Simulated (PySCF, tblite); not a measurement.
# C2H2N2: diradical character, part 3 of 4

tblite 0.8.0 and PySCF 2.14.0. Atoms count from 0. The steps go on from the part before.

## (13) Diradical character: CAM-B3LYP/def2-SVP, other SCF options, geometry of multiplicity 3

The job: settings as JSON, then the geometry in Å.

```
{"job": {"kind": "bs", "xc": "CAM-B3LYP", "basis": "def2-SVP", "rks": true, "grid": 1, "scf": {"max_cycle": 78}}, "charge": 0, "high_spin_multiplicity": 3}
C      0.229774    -0.532414    -0.581946
N     -1.846182     0.387230     0.632415
N      2.619886    -0.334724    -0.000920
C      4.866697    -0.302794     0.291794
H     -2.831092     1.734064    -0.326140
H     -3.027468    -0.944028     1.363995
```

Method: CAM-B3LYP/def2-SVP high-spin, broken-symmetry and restricted single points, gas phase.

Standard output:

```text
high-spin state, multiplicity 3
final grid: 25544 points
cycle   1  E = -184.6915844453  dE = -2.161e-01  |g| = 9.105e-01  |ddm| = 1.578e+00
cycle   2  E = -173.7238901197  dE =  1.097e+01  |g| = 3.247e+00  |ddm| = 3.212e+00
cycle   3  E = -183.4329275787  dE = -9.709e+00  |g| = 1.664e+00  |ddm| = 2.521e+00
cycle   4  E = -183.6598740766  dE = -2.269e-01  |g| = 1.663e+00  |ddm| = 1.910e+00
cycle   5  E = -184.8308924479  dE = -1.171e+00  |g| = 1.083e+00  |ddm| = 1.280e+00
cycle   6  E = -185.0925952925  dE = -2.617e-01  |g| = 8.158e-01  |ddm| = 6.121e-01
cycle   7  E = -185.1193595813  dE = -2.676e-02  |g| = 8.592e-01  |ddm| = 3.783e-01
cycle   8  E = -185.1327053481  dE = -1.335e-02  |g| = 8.548e-01  |ddm| = 1.285e-01
cycle   9  E = -185.1018863743  dE =  3.082e-02  |g| = 8.883e-01  |ddm| = 1.123e-01
cycle  10  E = -185.3915617516  dE = -2.897e-01  |g| = 3.963e-01  |ddm| = 6.646e-01
[... 58 cycles left out ...]
cycle  69  E = -185.5285967834  dE =  1.622e-05  |g| = 2.963e-03  |ddm| = 5.871e-03
cycle  70  E = -185.5286475656  dE = -5.078e-05  |g| = 2.981e-03  |ddm| = 1.002e-02
cycle  71  E = -185.5285654316  dE =  8.213e-05  |g| = 2.973e-03  |ddm| = 1.722e-02
cycle  72  E = -185.5286293880  dE = -6.396e-05  |g| = 3.108e-03  |ddm| = 1.281e-02
cycle  73  E = -185.5286275124  dE =  1.876e-06  |g| = 2.958e-03  |ddm| = 2.687e-03
cycle  74  E = -185.5286313449  dE = -3.832e-06  |g| = 2.958e-03  |ddm| = 8.091e-04
cycle  75  E = -185.5286634204  dE = -3.208e-05  |g| = 2.979e-03  |ddm| = 6.847e-03
cycle  76  E = -185.5280376641  dE =  6.258e-04  |g| = 3.968e-03  |ddm| = 1.179e-01
cycle  77  E = -185.5283896337  dE = -3.520e-04  |g| = 3.150e-03  |ddm| = 6.593e-02
cycle  78  E = -185.5287459064  dE = -3.563e-04  |g| = 3.215e-03  |ddm| = 6.705e-02
SCF not converged, last energy = -185.5287459064

broken-symmetry state, M_S = 0, start: spins of the second site flipped
final grid: 25544 points
cycle   1  E = -185.3462370201  dE =  7.452e-02  |g| = 4.667e-01  |ddm| = 4.855e-01
cycle   2  E = -183.6494719623  dE =  1.697e+00  |g| = 1.653e+00  |ddm| = 1.470e+00
cycle   3  E = -185.4523362164  dE = -1.803e+00  |g| = 2.382e-01  |ddm| = 1.251e+00
cycle   4  E = -185.4373271017  dE =  1.501e-02  |g| = 3.316e-01  |ddm| = 4.595e-01
cycle   5  E = -185.5099003487  dE = -7.257e-02  |g| = 9.293e-02  |ddm| = 2.576e-01
cycle   6  E = -185.5295684705  dE = -1.967e-02  |g| = 6.061e-02  |ddm| = 1.775e-01
cycle   7  E = -185.5471626463  dE = -1.759e-02  |g| = 5.761e-02  |ddm| = 1.885e-01
cycle   8  E = -185.5639726369  dE = -1.681e-02  |g| = 4.735e-02  |ddm| = 1.883e-01
cycle   9  E = -185.5738615278  dE = -9.889e-03  |g| = 4.836e-02  |ddm| = 1.210e-01
cycle  10  E = -185.5587148127  dE =  1.515e-02  |g| = 4.255e-02  |ddm| = 2.092e-01
[... 58 cycles left out ...]
cycle  69  E = -185.5448906596  dE = -3.052e-07  |g| = 5.800e-04  |ddm| = 1.348e-03
cycle  70  E = -185.5448915246  dE = -8.650e-07  |g| = 5.851e-04  |ddm| = 9.172e-04
cycle  71  E = -185.5448919468  dE = -4.221e-07  |g| = 6.040e-04  |ddm| = 1.166e-03
cycle  72  E = -185.5448921567  dE = -2.100e-07  |g| = 6.059e-04  |ddm| = 2.809e-04
cycle  73  E = -185.5448914164  dE =  7.403e-07  |g| = 5.927e-04  |ddm| = 2.509e-03
cycle  74  E = -185.5448912087  dE =  2.076e-07  |g| = 5.816e-04  |ddm| = 7.532e-04
cycle  75  E = -185.5448913257  dE = -1.169e-07  |g| = 5.802e-04  |ddm| = 7.063e-04
cycle  76  E = -185.5448912806  dE =  4.506e-08  |g| = 5.771e-04  |ddm| = 2.129e-04
cycle  77  E = -185.5448916589  dE = -3.783e-07  |g| = 5.906e-04  |ddm| = 1.488e-03
cycle  78  E = -185.5448923175  dE = -6.585e-07  |g| = 5.979e-04  |ddm| = 1.489e-03
SCF not converged, last energy = -185.5448923175

<S^2> high spin = 3.3653, broken symmetry = 2.2689
E(HS) - E(BS) = 3543.73 cm-1
J_noodleman = -3543.73 cm-1
J_unprojected = -1771.86 cm-1
J_yamaguchi = -3232.21 cm-1

restricted closed-shell singlet
final grid: 25544 points
cycle   1  E = -180.4362394912  dE =  4.823e+00  |g| = 3.195e+00  |ddm| = 3.072e+00
cycle   2  E = -169.7278167414  dE =  1.071e+01  |g| = 4.384e+00  |ddm| = 5.365e+00
cycle   3  E = -176.4112794837  dE = -6.683e+00  |g| = 3.883e+00  |ddm| = 5.328e+00
cycle   4  E = -183.1675011203  dE = -6.756e+00  |g| = 2.285e+00  |ddm| = 4.227e+00
cycle   5  E = -180.4565844852  dE =  2.711e+00  |g| = 3.206e+00  |ddm| = 3.349e+00
cycle   6  E = -183.6580392404  dE = -3.201e+00  |g| = 2.262e+00  |ddm| = 3.108e+00
cycle   7  E = -183.1271005058  dE =  5.309e-01  |g| = 1.907e+00  |ddm| = 2.114e+00
cycle   8  E = -183.3886760574  dE = -2.616e-01  |g| = 1.795e+00  |ddm| = 2.678e-01
cycle   9  E = -183.5189649739  dE = -1.303e-01  |g| = 1.856e+00  |ddm| = 2.935e-01
cycle  10  E = -179.9449535127  dE =  3.574e+00  |g| = 3.154e+00  |ddm| = 3.598e+00
[... 38 cycles left out ...]
cycle  49  E = -185.4442822724  dE = -5.779e-08  |g| = 1.261e-04  |ddm| = 1.335e-03
cycle  50  E = -185.4442823210  dE = -4.866e-08  |g| = 8.416e-05  |ddm| = 1.615e-03
cycle  51  E = -185.4442823710  dE = -4.991e-08  |g| = 5.210e-05  |ddm| = 1.053e-03
cycle  52  E = -185.4442824162  dE = -4.525e-08  |g| = 4.263e-05  |ddm| = 9.995e-04
cycle  53  E = -185.4442824452  dE = -2.900e-08  |g| = 3.733e-05  |ddm| = 8.045e-04
cycle  54  E = -185.4442824707  dE = -2.547e-08  |g| = 3.678e-05  |ddm| = 8.281e-04
cycle  55  E = -185.4442824893  dE = -1.859e-08  |g| = 2.901e-05  |ddm| = 6.508e-04
cycle  56  E = -185.4442825137  dE = -2.446e-08  |g| = 2.435e-05  |ddm| = 1.132e-03
cycle  57  E = -185.4442825270  dE = -1.324e-08  |g| = 2.333e-05  |ddm| = 7.023e-04
cycle  58  E = -185.4442825366  dE = -9.633e-09  |g| = 2.517e-05  |ddm| = 6.743e-04
converged SCF energy = -185.4442825366
```

Run time: 34 s. Hardware: 1 thread of Arm Neoverse N1, shared host; peak memory 0.32 GiB.

What is wrong: the input is at fault (coordinates in bohr read as angstrom), so numbers printed on the way are no properties; the log names what stopped the run.

## (14) Diradical character: CASSCF and SC-NEVPT2/def2-SVP (2,2), geometry of multiplicity 1

The job: settings as JSON, then the geometry in Å.

```
{"job": {"kind": "cas", "basis": "def2-SVP", "active": "magnetic"}, "charge": 0, "high_spin_multiplicity": 3}
C      0.074757    -0.804099     0.226580
N     -0.938524     0.025070     0.216642
N      1.250541    -0.150640     0.012278
C      2.354556     0.244024    -0.158528
H     -0.865129     1.036121     0.067008
H     -1.870054    -0.346596     0.365870
```

Method: CASSCF and SC-NEVPT2/def2-SVP spin states, gas phase.

Standard output:

```text
start orbitals: natural orbitals of the high-spin HF determinant (converged)
active space: 2 electrons in 2 orbitals, 13 closed; orbitals optimised for multiplicities 3 1
macro   0  E = -185.5150220515  dE =  0.000e+00  |g| = 2.757e-01
macro   1  E = -185.5228563265  dE = -7.834e-03  |g| = 1.006e-01
macro   2  E = -185.5243098886  dE = -1.454e-03  |g| = 4.117e-02
macro   3  E = -185.5245606785  dE = -2.508e-04  |g| = 2.016e-02
macro   4  E = -185.5246199468  dE = -5.927e-05  |g| = 1.081e-02
macro   5  E = -185.5246332197  dE = -1.327e-05  |g| = 3.641e-03
macro   6  E = -185.5246358030  dE = -2.583e-06  |g| = 1.510e-03
macro   7  E = -185.5246361418  dE = -3.388e-07  |g| = 6.066e-04
macro   8  E = -185.5246361931  dE = -5.135e-08  |g| = 2.241e-04
CASSCF converged, mean energy = -185.5246361931
2S+1 = 3  root 0  E(CAS) = -185.48678633  E(NEVPT2) = -186.01387799  occupations 1.000 1.000
2S+1 = 1  root 0  E(CAS) = -185.56248606  E(NEVPT2) = -186.10002509  occupations 1.962 0.038
2S+1 = 1  root 1  E(CAS) = -185.38263146  E(NEVPT2) = -185.94745564  occupations 1.000 1.000
2S+1 = 1  root 2  E(CAS) = -185.17984250  E(NEVPT2) = -185.76022699  occupations 1.962 0.038
D(spin-spin) = 0.5806 cm-1, E/D = 0.257
D(spin-orbit) = -0.0059 cm-1, D(total) = 0.5749 cm-1, E/D = 0.260
```

It took 1.9 s on 1 thread of Arm Neoverse N1, shared host; peak memory 0.32 GiB.

From this job:

```tsv
quantity	value
low less high spin (NEVPT2)	-54.1 kcal/mol
diradical index y0	0.04
zero-field D	0.575 cm⁻¹
```

## (15) Diradical character: CASSCF and SC-NEVPT2/def2-SVP (4,4), geometry of multiplicity 1

The job, as its differences from that of step 14:

```diff
@@ -1,2 +1,2 @@
-{"job": {"kind": "cas", "basis": "def2-SVP", "active": "magnetic"}, "charge": 0, "high_spin_multiplicity": 3}
+{"job": {"kind": "cas", "basis": "def2-SVP", "active": "natural", "max": 8}, "charge": 0, "high_spin_multiplicity": 3}
 C      0.074757    -0.804099     0.226580
```

With the program's defaults for keys left out, this is: CASSCF and SC-NEVPT2/def2-SVP spin states, gas phase.

Standard output:

```text
start orbitals: natural orbitals of the high-spin HF determinant (converged)
active space: 4 electrons in 4 orbitals, 12 closed; orbitals optimised for multiplicities 3 1
macro   0  E = -185.5386530993  dE =  0.000e+00  |g| = 2.508e-01
macro   1  E = -185.5460310531  dE = -7.378e-03  |g| = 7.880e-02
macro   2  E = -185.5468906416  dE = -8.596e-04  |g| = 3.424e-02
macro   3  E = -185.5469951427  dE = -1.045e-04  |g| = 9.338e-03
macro   4  E = -185.5470094889  dE = -1.435e-05  |g| = 3.410e-03
macro   5  E = -185.5470109003  dE = -1.411e-06  |g| = 9.677e-04
macro   6  E = -185.5470110324  dE = -1.321e-07  |g| = 2.558e-04
macro   7  E = -185.5470110441  dE = -1.170e-08  |g| = 7.950e-05
CASSCF converged, mean energy = -185.5470110441
2S+1 = 3  root 0  E(CAS) = -185.51241582  E(NEVPT2) = -186.01660803  occupations 1.951 1.000 0.999 0.049
2S+1 = 3  root 1  E(CAS) = -185.28952441  E(NEVPT2) = -185.83707441  occupations 1.970 1.005 1.000 0.024
2S+1 = 1  root 0  E(CAS) = -185.58160626  E(NEVPT2) = -186.10004937  occupations 1.961 1.959 0.046 0.034
2S+1 = 1  root 1  E(CAS) = -185.41863401  E(NEVPT2) = -185.95891106  occupations 1.944 1.000 1.000 0.056
2S+1 = 1  root 2  E(CAS) = -185.24593029  E(NEVPT2) = -185.78464192  occupations 1.416 1.011 1.000 0.574
D(spin-spin) = 0.5680 cm-1, E/D = 0.258
D(spin-orbit) = -0.0140 cm-1, D(total) = 0.5543 cm-1, E/D = 0.265
```

Wall time 1.1 s (1 thread of Arm Neoverse N1, shared host); peak memory 0.32 GiB.

From this job:

```tsv
quantity	value
low less high spin (NEVPT2)	-52.4 kcal/mol
diradical index y0	0.05
zero-field D	0.554 cm⁻¹
```

## (16) Diradical character: HF/def2-SVP, geometry of multiplicity 1

The job: settings as JSON, then the geometry in Å.

```
{"job": {"kind": "bs", "xc": "HF", "basis": "def2-SVP", "rks": true, "grid": 1}, "charge": 0, "high_spin_multiplicity": 3}
C      0.074757    -0.804099     0.226580
N     -0.938524     0.025070     0.216642
N      1.250541    -0.150640     0.012278
C      2.354556     0.244024    -0.158528
H     -0.865129     1.036121     0.067008
H     -1.870054    -0.346596     0.365870
```

With the program's defaults for keys left out, this is: HF/def2-SVP high-spin, broken-symmetry and restricted single points, gas phase.

Standard output:

```text
high-spin state, multiplicity 3
final grid: 55144 points
cycle   1  E = -185.3763640634  dE =  8.164e-01  |g| = 3.276e-01  |ddm| = 2.028e+00
cycle   2  E = -185.4592357149  dE = -8.287e-02  |g| = 2.009e-01  |ddm| = 5.562e-01
cycle   3  E = -185.4861946681  dE = -2.696e-02  |g| = 8.042e-02  |ddm| = 2.135e-01
cycle   4  E = -185.4978608342  dE = -1.167e-02  |g| = 4.130e-02  |ddm| = 1.711e-01
cycle   5  E = -185.5018051557  dE = -3.944e-03  |g| = 2.269e-02  |ddm| = 1.097e-01
cycle   6  E = -185.5027834390  dE = -9.783e-04  |g| = 1.013e-02  |ddm| = 5.528e-02
cycle   7  E = -185.5030189185  dE = -2.355e-04  |g| = 4.768e-03  |ddm| = 2.836e-02
cycle   8  E = -185.5030850790  dE = -6.616e-05  |g| = 2.887e-03  |ddm| = 1.287e-02
cycle   9  E = -185.5031195403  dE = -3.446e-05  |g| = 1.678e-03  |ddm| = 1.046e-02
cycle  10  E = -185.5031333225  dE = -1.378e-05  |g| = 8.923e-04  |ddm| = 8.020e-03
cycle  11  E = -185.5031364438  dE = -3.121e-06  |g| = 4.394e-04  |ddm| = 3.944e-03
cycle  12  E = -185.5031371757  dE = -7.319e-07  |g| = 2.102e-04  |ddm| = 1.990e-03
cycle  13  E = -185.5031373238  dE = -1.481e-07  |g| = 1.127e-04  |ddm| = 7.672e-04
cycle  14  E = -185.5031373649  dE = -4.110e-08  |g| = 6.875e-05  |ddm| = 4.013e-04
cycle  15  E = -185.5031373794  dE = -1.457e-08  |g| = 4.161e-05  |ddm| = 2.210e-04
cycle  16  E = -185.5031373859  dE = -6.474e-09  |g| = 2.041e-05  |ddm| = 1.845e-04
converged SCF energy = -185.5031373859

broken-symmetry state, M_S = 0, start: spins of the second site flipped
final grid: 25544 points
cycle   1  E = -185.4565115116  dE = -1.225e-02  |g| = 4.526e-02  |ddm| = 2.145e-01
cycle   2  E = -185.4592309172  dE = -2.719e-03  |g| = 2.681e-02  |ddm| = 8.487e-02
cycle   3  E = -185.4609753853  dE = -1.744e-03  |g| = 1.863e-02  |ddm| = 6.737e-02
cycle   4  E = -185.4617398925  dE = -7.645e-04  |g| = 1.289e-02  |ddm| = 3.735e-02
cycle   5  E = -185.4625763284  dE = -8.364e-04  |g| = 6.398e-03  |ddm| = 7.009e-02
cycle   6  E = -185.4627097863  dE = -1.335e-04  |g| = 4.214e-03  |ddm| = 2.233e-02
cycle   7  E = -185.4627976426  dE = -8.786e-05  |g| = 2.166e-03  |ddm| = 2.399e-02
cycle   8  E = -185.4628234788  dE = -2.584e-05  |g| = 1.357e-03  |ddm| = 1.377e-02
cycle   9  E = -185.4628337961  dE = -1.032e-05  |g| = 1.372e-03  |ddm| = 6.440e-03
cycle  10  E = -185.4628343634  dE = -5.672e-07  |g| = 1.406e-03  |ddm| = 6.372e-04
cycle  11  E = -185.4628257071  dE =  8.656e-06  |g| = 7.872e-04  |ddm| = 9.187e-03
cycle  12  E = -185.4628250580  dE =  6.491e-07  |g| = 3.718e-04  |ddm| = 6.059e-03
cycle  13  E = -185.4628253773  dE = -3.193e-07  |g| = 1.950e-04  |ddm| = 1.640e-03
cycle  14  E = -185.4628254804  dE = -1.031e-07  |g| = 7.188e-05  |ddm| = 7.090e-04
cycle  15  E = -185.4628254908  dE = -1.044e-08  |g| = 3.841e-05  |ddm| = 2.139e-04
cycle  16  E = -185.4628254936  dE = -2.776e-09  |g| = 2.154e-05  |ddm| = 1.050e-04
converged SCF energy = -185.4628254936

<S^2> high spin = 2.1000, broken symmetry = 1.0782
E(HS) - E(BS) = -8847.44 cm-1
J_noodleman = 8847.44 cm-1
J_unprojected = 4423.72 cm-1
J_yamaguchi = 8658.99 cm-1

restricted closed-shell singlet
final grid: 25544 points
cycle   1  E = -185.5550687848  dE = -2.064e-02  |g| = 1.058e-01  |ddm| = 4.793e-01
cycle   2  E = -185.5576943669  dE = -2.626e-03  |g| = 6.680e-02  |ddm| = 1.369e-01
cycle   3  E = -185.5587986495  dE = -1.104e-03  |g| = 1.609e-02  |ddm| = 6.352e-02
cycle   4  E = -185.5589882907  dE = -1.896e-04  |g| = 9.284e-03  |ddm| = 2.534e-02
cycle   5  E = -185.5590711353  dE = -8.284e-05  |g| = 3.178e-03  |ddm| = 1.996e-02
cycle   6  E = -185.5590839367  dE = -1.280e-05  |g| = 1.279e-03  |ddm| = 8.711e-03
cycle   7  E = -185.5590853599  dE = -1.423e-06  |g| = 5.126e-04  |ddm| = 2.848e-03
cycle   8  E = -185.5590857030  dE = -3.430e-07  |g| = 1.829e-04  |ddm| = 1.759e-03
cycle   9  E = -185.5590857351  dE = -3.214e-08  |g| = 3.534e-05  |ddm| = 5.855e-04
cycle  10  E = -185.5590857360  dE = -9.422e-10  |g| = 9.914e-06  |ddm| = 8.575e-05
converged SCF energy = -185.5590857360
```

Wall time 1.1 s (1 thread of Arm Neoverse N1, shared host); peak memory 0.32 GiB.

J and the spin gap of this run are not to be taken as properties: a closed-shell solution lies below the broken-symmetry one.

From this job:

```tsv
quantity	value
closed shell less high spin	-35.1 kcal/mol
```

## (17) Diradical character: CAM-B3LYP/def2-SVP, geometry of multiplicity 1

The job: settings as JSON, then the geometry in Å.

```
{"job": {"kind": "bs", "xc": "CAM-B3LYP", "basis": "def2-SVP", "rks": true, "grid": 1}, "charge": 0, "high_spin_multiplicity": 3}
C      0.074757    -0.804099     0.226580
N     -0.938524     0.025070     0.216642
N      1.250541    -0.150640     0.012278
C      2.354556     0.244024    -0.158528
H     -0.865129     1.036121     0.067008
H     -1.870054    -0.346596     0.365870
```

With the program's defaults for keys left out, this is: CAM-B3LYP/def2-SVP high-spin, broken-symmetry and restricted single points, gas phase.

Standard output:

```text
high-spin state, multiplicity 3
final grid: 25544 points
cycle   1  E = -186.4847308876  dE = -2.086e-02  |g| = 4.627e-02  |ddm| = 3.145e-01
cycle   2  E = -186.4870963363  dE = -2.365e-03  |g| = 2.391e-02  |ddm| = 1.089e-01
cycle   3  E = -186.4876413306  dE = -5.450e-04  |g| = 1.137e-02  |ddm| = 3.449e-02
cycle   4  E = -186.4878630289  dE = -2.217e-04  |g| = 9.782e-03  |ddm| = 2.689e-02
cycle   5  E = -186.4879361960  dE = -7.317e-05  |g| = 2.382e-03  |ddm| = 1.309e-02
cycle   6  E = -186.4879447570  dE = -8.561e-06  |g| = 1.684e-03  |ddm| = 5.287e-03
cycle   7  E = -186.4879473641  dE = -2.607e-06  |g| = 4.131e-04  |ddm| = 2.518e-03
cycle   8  E = -186.4879479264  dE = -5.623e-07  |g| = 1.851e-04  |ddm| = 1.438e-03
cycle   9  E = -186.4879480541  dE = -1.277e-07  |g| = 1.083e-04  |ddm| = 7.870e-04
cycle  10  E = -186.4879480726  dE = -1.850e-08  |g| = 4.666e-05  |ddm| = 2.690e-04
cycle  11  E = -186.4879480789  dE = -6.225e-09  |g| = 1.473e-05  |ddm| = 1.859e-04
converged SCF energy = -186.4879480789

broken-symmetry state, M_S = 0, start: spins of the second site flipped
final grid: 25544 points
cycle   1  E = -186.4685716647  dE = -4.361e-03  |g| = 2.158e-02  |ddm| = 1.304e-01
cycle   2  E = -186.4692235109  dE = -6.518e-04  |g| = 1.499e-02  |ddm| = 4.654e-02
cycle   3  E = -186.4694207443  dE = -1.972e-04  |g| = 1.057e-02  |ddm| = 2.250e-02
cycle   4  E = -186.4695918595  dE = -1.711e-04  |g| = 4.488e-03  |ddm| = 2.521e-02
cycle   5  E = -186.4696232615  dE = -3.140e-05  |g| = 2.554e-03  |ddm| = 1.052e-02
cycle   6  E = -186.4696565350  dE = -3.327e-05  |g| = 2.001e-03  |ddm| = 1.517e-02
cycle   7  E = -186.4696431076  dE =  1.343e-05  |g| = 1.444e-03  |ddm| = 6.641e-03
cycle   8  E = -186.4696343864  dE =  8.721e-06  |g| = 6.579e-04  |ddm| = 1.033e-02
cycle   9  E = -186.4696347087  dE = -3.223e-07  |g| = 2.565e-04  |ddm| = 3.611e-03
cycle  10  E = -186.4696348508  dE = -1.421e-07  |g| = 1.002e-04  |ddm| = 9.697e-04
cycle  11  E = -186.4696348782  dE = -2.744e-08  |g| = 4.544e-05  |ddm| = 3.666e-04
cycle  12  E = -186.4696348879  dE = -9.707e-09  |g| = 2.074e-05  |ddm| = 2.350e-04
converged SCF energy = -186.4696348879

<S^2> high spin = 2.0203, broken symmetry = 1.0159
E(HS) - E(BS) = -4019.28 cm-1
J_noodleman = 4019.28 cm-1
J_unprojected = 2009.64 cm-1
J_yamaguchi = 4001.72 cm-1

restricted closed-shell singlet
final grid: 25544 points
cycle   1  E = -186.5518541381  dE = -3.632e-03  |g| = 2.768e-01  |ddm| = 7.374e-01
cycle   2  E = -186.5356070498  dE =  1.625e-02  |g| = 3.910e-01  |ddm| = 5.387e-01
cycle   3  E = -186.5697113694  dE = -3.410e-02  |g| = 3.885e-02  |ddm| = 3.031e-01
cycle   4  E = -186.5700114605  dE = -3.001e-04  |g| = 7.311e-03  |ddm| = 3.089e-02
cycle   5  E = -186.5700255286  dE = -1.407e-05  |g| = 3.301e-03  |ddm| = 8.846e-03
cycle   6  E = -186.5700291452  dE = -3.617e-06  |g| = 1.049e-03  |ddm| = 3.521e-03
cycle   7  E = -186.5700298330  dE = -6.877e-07  |g| = 2.078e-04  |ddm| = 1.941e-03
cycle   8  E = -186.5700298867  dE = -5.375e-08  |g| = 4.340e-05  |ddm| = 7.886e-04
cycle   9  E = -186.5700298879  dE = -1.182e-09  |g| = 1.262e-05  |ddm| = 1.532e-04
converged SCF energy = -186.5700298879
```

Run time: 7.3 s. Hardware: 1 thread of Arm Neoverse N1, shared host; peak memory 0.32 GiB.

J and the spin gap of this run are not to be taken as properties: a closed-shell solution lies below the broken-symmetry one.

From this job:

```tsv
quantity	value
closed shell less high spin	-51.5 kcal/mol
```

[end of part 3 of 4]
